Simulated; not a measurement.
Born–Oppenheimer molecular dynamics of C2H6Si (9 atoms, charge 0, multiplicity 1). It starts at the highest image of a converged band, a first-order saddle point between two minima.

Method: RKS B3LYP/STO-3G.

- ensemble: NVE (velocity Verlet)
- time step: 0.5 fs
- steps asked: 200
- starting velocities drawn for: 300 K
- seed: 3532

Frames 0.5 fs apart, positions in Å, forces in eV/Å.

Velocities at 35.0 fs (Å/ps):

```
C -1.24 2.14 1.82
C -1.33 -15.47 -11.08
Si 0.05 3.22 1.23
H -18.98 39.88 -22.20
H 25.60 -27.39 45.88
H -2.95 10.19 14.94
H 2.47 6.54 13.70
H 13.46 31.83 -2.16
H 9.45 7.95 25.82
```

```xyz
9
Properties=species:S:1:pos:R:3:forces:R:3 time_fs=35.0 energy_less_start_eV=-0.423 T=769
C -0.675 0.750 -0.676 -2.41 -2.34 0.99
C 0.316 -0.497 -0.335 3.77 -0.43 1.41
Si 1.405 -0.617 1.471 -1.75 0.51 -1.49
H -1.486 0.416 -1.392 0.80 0.43 0.46
H -0.166 1.603 -1.113 0.81 0.12 -0.45
H -1.238 1.190 0.210 0.76 -0.93 -0.62
H 1.194 -0.258 -0.995 -0.29 -0.10 0.27
H 0.287 -1.680 -0.568 -1.91 3.05 0.17
H 0.487 0.206 2.385 0.22 -0.31 -0.74
9
Properties=species:S:1:pos:R:3:forces:R:3 time_fs=35.5 energy_less_start_eV=-0.434 T=781
C -0.676 0.751 -0.675 -2.78 -2.77 1.20
C 0.315 -0.504 -0.341 3.60 0.27 1.69
Si 1.405 -0.616 1.472 -1.76 0.51 -1.44
H -1.495 0.437 -1.403 1.01 0.44 0.63
H -0.152 1.590 -1.090 1.04 0.58 -0.71
H -1.239 1.194 0.217 0.82 -1.03 -0.75
H 1.194 -0.255 -0.988 -0.20 -0.08 0.17
H 0.291 -1.661 -0.569 -1.98 2.43 0.03
H 0.492 0.210 2.397 0.25 -0.35 -0.82
9
Properties=species:S:1:pos:R:3:forces:R:3 time_fs=36.0 energy_less_start_eV=-0.454 T=802
C -0.677 0.751 -0.674 -2.92 -3.06 1.32
C 0.316 -0.512 -0.346 3.37 1.22 2.01
Si 1.405 -0.614 1.472 -1.75 0.48 -1.40
H -1.501 0.459 -1.411 1.15 0.41 0.73
H -0.136 1.577 -1.070 1.18 0.91 -0.87
H -1.237 1.196 0.222 0.83 -1.08 -0.80
H 1.195 -0.252 -0.981 -0.09 -0.06 0.05
H 0.291 -1.635 -0.569 -2.02 1.54 -0.15
H 0.497 0.213 2.408 0.25 -0.36 -0.88
9
Properties=species:S:1:pos:R:3:forces:R:3 time_fs=36.5 energy_less_start_eV=-0.473 T=822
C -0.679 0.751 -0.672 -2.77 -3.15 1.31
C 0.317 -0.520 -0.350 3.10 2.43 2.38
Si 1.404 -0.612 1.473 -1.71 0.44 -1.39
H -1.504 0.481 -1.419 1.21 0.35 0.77
H -0.117 1.567 -1.051 1.19 1.04 -0.93
H -1.234 1.195 0.225 0.78 -1.08 -0.77
H 1.195 -0.249 -0.973 0.03 -0.04 -0.07
H 0.286 -1.606 -0.571 -2.05 0.37 -0.38
H 0.504 0.215 2.416 0.23 -0.36 -0.92
9
Properties=species:S:1:pos:R:3:forces:R:3 time_fs=37.0 energy_less_start_eV=-0.477 T=826
C -0.682 0.750 -0.671 -2.32 -3.03 1.19
C 0.319 -0.527 -0.354 2.81 3.88 2.80
Si 1.404 -0.611 1.473 -1.65 0.36 -1.39
H -1.504 0.504 -1.424 1.20 0.25 0.74
H -0.095 1.560 -1.035 1.04 0.97 -0.87
H -1.229 1.191 0.226 0.68 -1.03 -0.65
H 1.195 -0.247 -0.966 0.15 -0.04 -0.20
H 0.276 -1.576 -0.573 -2.08 -1.04 -0.67
H 0.510 0.216 2.421 0.18 -0.34 -0.94
9
Properties=species:S:1:pos:R:3:forces:R:3 time_fs=37.5 energy_less_start_eV=-0.460 T=808
C -0.685 0.748 -0.669 -1.59 -2.72 0.97
C 0.321 -0.533 -0.358 2.54 5.41 3.23
Si 1.403 -0.609 1.473 -1.57 0.27 -1.41
H -1.502 0.528 -1.428 1.10 0.13 0.64
H -0.071 1.555 -1.020 0.73 0.72 -0.73
H -1.222 1.185 0.225 0.52 -0.93 -0.45
H 1.196 -0.244 -0.959 0.26 -0.05 -0.32
H 0.261 -1.549 -0.576 -2.11 -2.54 -0.99
H 0.517 0.216 2.425 0.12 -0.30 -0.93
9
Properties=species:S:1:pos:R:3:forces:R:3 time_fs=38.0 energy_less_start_eV=-0.437 T=785
C -0.688 0.746 -0.666 -0.62 -2.29 0.70
C 0.324 -0.538 -0.361 2.29 6.68 3.62
Si 1.403 -0.607 1.473 -1.47 0.15 -1.46
H -1.497 0.552 -1.430 0.94 -0.01 0.47
H -0.044 1.551 -1.008 0.30 0.37 -0.54
H -1.214 1.177 0.224 0.32 -0.78 -0.17
H 1.197 -0.242 -0.952 0.34 -0.09 -0.44
H 0.241 -1.527 -0.582 -2.14 -3.79 -1.27
H 0.525 0.215 2.426 0.04 -0.24 -0.90
9
Properties=species:S:1:pos:R:3:forces:R:3 time_fs=38.5 energy_less_start_eV=-0.440 T=790
C -0.692 0.743 -0.664 0.49 -1.82 0.41
C 0.327 -0.542 -0.363 2.04 7.31 3.86
Si 1.402 -0.605 1.473 -1.36 0.02 -1.52
H -1.490 0.577 -1.431 0.71 -0.16 0.26
H -0.018 1.549 -0.996 -0.19 -0.02 -0.34
H -1.205 1.167 0.222 0.09 -0.60 0.16
H 1.199 -0.239 -0.947 0.40 -0.15 -0.55
H 0.216 -1.515 -0.591 -2.13 -4.43 -1.42
H 0.532 0.214 2.425 -0.06 -0.16 -0.85
9
Properties=species:S:1:pos:R:3:forces:R:3 time_fs=39.0 energy_less_start_eV=-0.492 T=847
C -0.695 0.741 -0.662 1.65 -1.37 0.16
C 0.331 -0.544 -0.365 1.72 7.05 3.87
Si 1.401 -0.603 1.472 -1.23 -0.12 -1.60
H -1.481 0.601 -1.431 0.44 -0.30 0.00
H 0.009 1.546 -0.986 -0.69 -0.37 -0.14
H -1.196 1.155 0.221 -0.15 -0.40 0.51
H 1.202 -0.237 -0.943 0.43 -0.22 -0.65
H 0.186 -1.513 -0.604 -2.00 -4.20 -1.38
H 0.540 0.213 2.422 -0.18 -0.07 -0.77
9
Properties=species:S:1:pos:R:3:forces:R:3 time_fs=39.5 energy_less_start_eV=-0.580 T=941
C -0.698 0.737 -0.659 2.74 -0.98 -0.03
C 0.335 -0.545 -0.365 1.26 5.98 3.64
Si 1.399 -0.602 1.472 -1.09 -0.27 -1.69
H -1.471 0.624 -1.432 0.16 -0.43 -0.26
H 0.034 1.543 -0.976 -1.13 -0.64 0.02
H -1.187 1.142 0.220 -0.38 -0.20 0.85
H 1.206 -0.236 -0.941 0.43 -0.31 -0.73
H 0.151 -1.522 -0.620 -1.69 -3.18 -1.12
H 0.547 0.211 2.417 -0.30 0.03 -0.67
9
Properties=species:S:1:pos:R:3:forces:R:3 time_fs=40.0 energy_less_start_eV=-0.662 T=1028
C -0.700 0.734 -0.657 3.68 -0.65 -0.14
C 0.339 -0.545 -0.365 0.67 4.44 3.22
Si 1.398 -0.600 1.471 -0.94 -0.43 -1.79
H -1.460 0.646 -1.433 -0.10 -0.55 -0.50
H 0.056 1.538 -0.966 -1.50 -0.81 0.15
H -1.179 1.129 0.222 -0.58 -0.03 1.12
H 1.211 -0.235 -0.940 0.38 -0.40 -0.79
H 0.112 -1.538 -0.638 -1.19 -1.71 -0.71
H 0.553 0.210 2.411 -0.43 0.14 -0.56
9
Properties=species:S:1:pos:R:3:forces:R:3 time_fs=40.5 energy_less_start_eV=-0.701 T=1071
C -0.702 0.730 -0.654 4.40 -0.38 -0.15
C 0.343 -0.543 -0.365 0.02 2.84 2.70
Si 1.397 -0.598 1.471 -0.79 -0.59 -1.88
H -1.450 0.667 -1.435 -0.30 -0.64 -0.69
H 0.074 1.531 -0.955 -1.76 -0.88 0.23
H -1.173 1.116 0.227 -0.71 0.09 1.28
H 1.217 -0.236 -0.942 0.30 -0.50 -0.82
H 0.070 -1.558 -0.658 -0.58 -0.20 -0.23
H 0.558 0.209 2.403 -0.56 0.25 -0.45
```

Of the whole run (100 fs, mean temperature of the second half 1181 K): The conserved energy stayed within 0.6 meV per atom of its start (net change -0.16 meV per atom), so the integration is sound. The system heated up, since it started high on the potential surface and ran downhill. A run of 0.1 ps of so small a system gives no equilibrium averages. The orbitals stay closed-shell, which can raise the energy where a bond breaks towards radicals; this wasn't checked here. Limits of this set-up: minimal basis.

Run time: 3.4 min on 1 thread of Arm Neoverse V2, with other jobs on the host, peak memory 0.09 GiB.
